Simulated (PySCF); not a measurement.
Gas-phase reaction: AlCl3.H2O + 2 AlH + 2 O2 = 3 AlOCl + 2 H2O

Energies from PySCF (xtb for GFN2), thermal terms from the rigid-rotor harmonic-oscillator model, ideal gas at 1 bar. S°(298 K) at PBE0/def2-TZVP differs from the NASA 1993 table for AlOCl (+8 J/mol/K); whether the harmonic model or the table's entry is off was not settled. † marks an energy on the PBE0/def2-TZVP geometry and frequencies; other levels use their own. MP2 and CCSD(T) freeze the core. 6-31G* has spherical d functions here. Open shells (unrestricted): O2 (multiplicity 3); the rest are closed-shell singlets. GFN2 has no spin-polarisation term. B3LYP is the form with VWN-RPA correlation. Adducts (AlCl3.H2O) have no counterpoise correction, and HF, PBE, BLYP, B3LYP and PBE0 lack dispersion. AlCl3.H2O: computed as isolated molecules; such fragments, hydroxides, amides, oligomers or adducts are transient or little studied in the gas. MP2 isn't extrapolated to the basis-set limit; its ΔH°(298 K) is -654.8 kJ in def2-SVP and -833.8 kJ in def2-TZVPP. CCSD(T) isn't extrapolated to the basis-set limit; its ΔH°(298 K) is -544.0 kJ in def2-SVP and -699.8 kJ in def2-TZVPP. The harmonic model lacks anharmonicity and excited electronic states, which grow with temperature; levels with a mode under 35 cm⁻¹ are left out. Soft modes under 120 cm⁻¹ make the harmonic entropy rough for AlCl3.H2O. Warning, large T1 diagnostic: AlOCl (CCSD(T)/def2-SVP†, CCSD(T)/def2-TZVPP†).

| level | ΔE electronic, kJ | ΔH°(298 K), kJ | ΔS°(298 K), J/K | ΔG°(2000 K), kJ |
|---|---|---|---|---|
| B3LYP/6-31G* | -539 | -512 | -7 | -477 |
| B3LYP/def2-TZVP† | -687 | -660 | -14 | -610 |
| CCSD(T)/def2-SVP† | -572 | -544 | -14 | -494 |
| CCSD(T)/def2-TZVPP† | -728 | -700 | -14 | -650 |
| GFN2-xTB | -1676 | -1644 | -52 | -1506 |
| M06-2X/def2-TZVP† | -670 | -642 | -14 | -592 |
| MP2/def2-TZVPP† | -862 | -834 | -14 | -784 |
| PBE0/def2-QZVP† | -671 | -644 | -14 | -594 |
| ωB97X-V/def2-TZVP† | -636 | -608 | -14 | -558 |
ΔH° is lowest at GFN2-xTB and highest at B3LYP/6-31G*. No reference value is set beside these.
